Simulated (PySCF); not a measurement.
**Vertical excitation energies**

Compound: ethylisocyanate, C₃H₅NO.
Atom-mapped SMILES: `[CH3:1][CH2:2][N:3]=[C:4]=[O:5]` (hydrogens: H6, H7, H8 on C1; H9, H10 on C2)

Method used: TDDFT PBE0/def2-SVPD, vertical, gas phase, core orbitals frozen in the response in PySCF 2.14.0, density-fitted response routines. Geometry: GFN2-xTB, one conformer, isolated molecule. Torsions of this conformer, `[CH3:1][CH2:2][N:3]=[C:4]=[O:5]`: C1–C2–N3–C4 -27°.

Q: What does the calculation give for the low-lying excited states?

A: 

| state | E (eV) | λ (nm) | f | main configurations (H = HOMO, L = LUMO) |
| --- | --- | --- | --- | --- |
| S1 | 6.45 | 192.2 | 0.0009 | H→L (80%), H→L+1 (15%) |
| S2 | 7.13 | 173.8 | 0.0087 | H-1→L (81%) |
| S3 | 7.58 | 163.7 | 0.0069 | H→L+1 (54%), H→L (18%), H→L+3 (15%) |
| S4 | 7.94 | 156.1 | 0.017 | H-1→L+1 (54%), H→L+4 (16%), H-1→L+3 (10%) |
| S5 | 8.20 | 151.2 | 0.0069 | H-1→L+4 (32%), H→L+2 (22%), H→L+3 (19%) |
| S6 | 8.31 | 149.2 | 0.0005 | H-1→L+4 (38%), H→L+2 (29%), H→L+3 (16%) |
| S7 | 8.49 | 146.1 | 0.011 | H→L+2 (46%), H→L+3 (39%), H→L+1 (8%) |
| S8 | 8.57 | 144.6 | 0.035 | H-1→L+3 (39%), H-1→L+2 (32%), H-1→L+1 (19%) |

Triplets, Tamm–Dancoff:

```
state  E (eV)  λ (nm)  main configurations (H = HOMO, L = LUMO)
   T1    6.07   204.3  H-1→L (57%), H-1→L+1 (21%), H-1→L+3 (9%)
   T2    6.10   203.4                    H→L (68%), H→L+1 (18%)
   T3    6.92   179.1     H→L+4 (45%), H→L+1 (15%), H→L+3 (13%)
```

The lowest singlet lies at 6.45 eV (192 nm, vacuum ultraviolet) and is very weak; its leading configuration is HOMO→LUMO (80%). The most intense listed level is S8 at 8.57 eV (145 nm, f = 0.035), 2.12 eV above S1. It is the last of those listed, so stronger ones may follow. Löwdin shares by element: HOMO nitrogen 38%, oxygen 28%, carbon 23% or more; LUMO carbon 45% or more, nitrogen 13%, oxygen 13% (atoms not listed hold the other 29%). Of the 8 states listed, 3 reach f = 0.01 and 1 stays under 0.0005. Weighted by f, the mean energy of these states is 8.16 eV. The listed states span 2.12 eV, and the widest gap between neighbours is 0.68 eV (S1 to S2). Singlets were solved by full linear response, triplets in the Tamm–Dancoff approximation.

The TDDFT PBE0/def2-SVPD run behind this (10 atoms in its input) needed 12 s on one thread (processor not recorded).
